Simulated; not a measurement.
Molecular dynamics, step by step

CClO$_{2}$ (SMILES [Cl-].O=C=O) (charge -1), singlet, PBE0-D4/6-31G. Settings (timestep in fs, temperature in K, friction in 1/fs; T counts 12 degrees of freedom, while the starting velocities carry no drift of the centre of mass, so T starts below the set value):

```yaml
hamiltonian: {xc: pbe0, dispersion: d4}
md: {n_steps: 60, timestep: 0.5, temperature: 300, ensemble: nvt_langevin, seed: 524, friction: 0.05, initial_velocities: maxwell_boltzmann}
```

Start (the SMILES describes the start alone):

```
4
angstrom
Cl 0.0965 0.0289 -2.1396
O 0.7005 -0.9014 0.7812
C -0.0280 -0.0084 0.6199
O -0.7691 0.8809 0.7387
```

```
step  time (fs)  potential energy less the start (meV)  kinetic energy (meV)  T (K)
   0       0.00                                    0.0                 116.3    225
   4       2.00                                  -48.8                 131.6    254
   8       4.00                                  -81.5                 164.8    319
  12       6.00                                 -101.1                 120.9    234
  16       8.00                                  -95.0                  78.0    151
  20      10.00                                  -76.9                 115.5    223
  24      12.00                                  -71.1                 100.2    194
  28      14.00                                  -81.0                  96.8    187
  32      16.00                                 -102.6                 101.7    197
  36      18.00                                 -121.5                 182.6    353
  40      20.00                                 -117.1                 190.8    369
  44      22.00                                  -99.4                 170.2    329
  48      24.00                                  -78.9                 211.7    409
  52      26.00                                  -69.7                 191.9    371
  56      28.00                                  -85.7                 177.2    343
  60      30.00                                 -116.7                 233.7    452
```

Step 4, positions (Å) and forces (eV/Å):

```csv
atom,x,y,z,Fx,Fy,Fz
Cl1,0.094,0.030,-2.138,0.009,-0.008,0.041
O2,0.698,-0.916,0.780,1.598,-1.985,0.585
C3,-0.019,-0.012,0.609,-0.822,1.014,-0.997
O4,-0.766,0.893,0.739,-0.785,0.979,0.372
```

Step 20, positions (Å) and forces (eV/Å):

```
atom       x       y       z      Fx      Fy      Fz
 Cl1   0.083   0.018  -2.144  -0.031  -0.005   0.222
  O2   0.713  -0.978   0.775  -1.443   1.661  -0.139
  C3  -0.031  -0.030   0.569   1.269  -1.199  -0.220
  O4  -0.741   0.920   0.751   0.205  -0.458   0.136
```

Step 56, positions (Å) and forces (eV/Å):

```json
{"atom": "Cl1", "x": "0.024", "y": "0.007", "z": "-2.142", "Fx": "-0.024", "Fy": "0.020", "Fz": "0.223"}
{"atom": "O2", "x": "0.605", "y": "-1.041", "z": "0.713", "Fx": "0.423", "Fy": "-0.714", "Fz": "-0.020"}
{"atom": "C3", "x": "-0.019", "y": "-0.048", "z": "0.492", "Fx": "1.200", "Fy": "-1.796", "Fz": "-0.640"}
{"atom": "O4", "x": "-0.627", "y": "0.915", "z": "0.759", "Fx": "-1.599", "Fy": "2.490", "Fz": "0.438"}
```

Last step (60):

Cl1  (0.015, 0.010, -2.138)
O2  (0.599, -1.058, 0.698)
C3  (-0.021, -0.050, 0.483)
O4  (-0.623, 0.925, 0.762)
(Å)

Hardware: 2 CPU threads of an Intel Xeon 6975P-C, shared host. Wall time about 24 s.
